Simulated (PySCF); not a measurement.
**Two-photon absorption: tert-butylamine, C$_{4}$H$_{11}$N**

Molfile (atoms numbered from 1):
```
C4H11N
     RDKit          3D

 16 15  0  0  0  0  0  0  0  0999 V2000
   -0.1457   -1.3891   -0.4094 C   0  0  0  0  0  0  0  0  0  0  0  0
   -0.0361    0.0359    0.1355 C   0  0  0  0  0  0  0  0  0  0  0  0
   -1.0972    0.9170   -0.5097 C   0  0  0  0  0  0  0  0  0  0  0  0
    1.3504    0.5936   -0.1570 C   0  0  0  0  0  0  0  0  0  0  0  0
   -0.2374    0.0964    1.5845 N   0  0  0  0  0  0  0  0  0  0  0  0
   -1.1321   -1.8094   -0.1930 H   0  0  0  0  0  0  0  0  0  0  0  0
    0.0031   -1.4201   -1.4926 H   0  0  0  0  0  0  0  0  0  0  0  0
    0.6062   -2.0364    0.0512 H   0  0  0  0  0  0  0  0  0  0  0  0
   -2.1008    0.5442   -0.2831 H   0  0  0  0  0  0  0  0  0  0  0  0
   -1.0217    1.9385   -0.1328 H   0  0  0  0  0  0  0  0  0  0  0  0
   -0.9851    0.9321   -1.5961 H   0  0  0  0  0  0  0  0  0  0  0  0
    1.5426    0.6197   -1.2320 H   0  0  0  0  0  0  0  0  0  0  0  0
    2.1237   -0.0265    0.3063 H   0  0  0  0  0  0  0  0  0  0  0  0
    1.4421    1.6056    0.2415 H   0  0  0  0  0  0  0  0  0  0  0  0
   -1.1529   -0.2701    1.8217 H   0  0  0  0  0  0  0  0  0  0  0  0
    0.4409   -0.4943    2.0533 H   0  0  0  0  0  0  0  0  0  0  0  0
  1  2  1  0
  2  3  1  0
  2  4  1  0
  2  5  1  0
  1  6  1  0
  1  7  1  0
  1  8  1  0
  3  9  1  0
  3 10  1  0
  3 11  1  0
  4 12  1  0
  4 13  1  0
  4 14  1  0
  5 15  1  0
  5 16  1  0
M  END
```

The calculation used TDDFT CAM-B3LYP/def2-TZVPD excited states, vertical, gas phase in PySCF. Geometry: PBE0-D3(BJ)/def2-TZVP.

States above about 8.4 eV (minus the energy of the highest occupied orbital) lie near or above the ionisation threshold and depend on the basis.

Q: How strongly do the lowest singlets absorb one photon, and two photons of half the energy?

A: δ for parallel linear polarisation; σ at the peak of a Lorentzian of half width 0.1 eV, single beam; Ω is circular over linear.
```
state  E (eV)      f  photon λ (nm)  δ (au)  σ (GM)     Ω                                main
   S1    6.10  0.038            406    19.3    0.26  0.95    HOMO→LUMO 0.70, HOMO→LUMO+1 0.16
   S2    7.28  0.002            341    71.5    1.39  1.50  HOMO→LUMO+2 0.67, HOMO→LUMO+4 0.26
   S3    7.32  0.004            339    91.7    1.80  1.49    HOMO→LUMO+1 0.45, HOMO→LUMO 0.26
   S4    7.73  0.000            321     582   12.73  0.32  HOMO→LUMO+3 0.63, HOMO→LUMO+1 0.30
   S5    8.10  0.021            306    12.2    0.29  1.50  HOMO→LUMO+4 0.65, HOMO→LUMO+2 0.30
   S6    8.19  0.017            303    17.9    0.44  1.10  HOMO→LUMO+5 0.64, HOMO→LUMO+6 0.14
```

Among these, the strongest one-photon state is S1, the strongest two-photon state S4, with a dipole change of 4.2 D (relaxed, norm of the difference vector).

Time and hardware: the PySCF run behind this (16 atoms in its input) took 72 s of wall time on one thread of Arm Neoverse V1. The host was shared with other jobs.
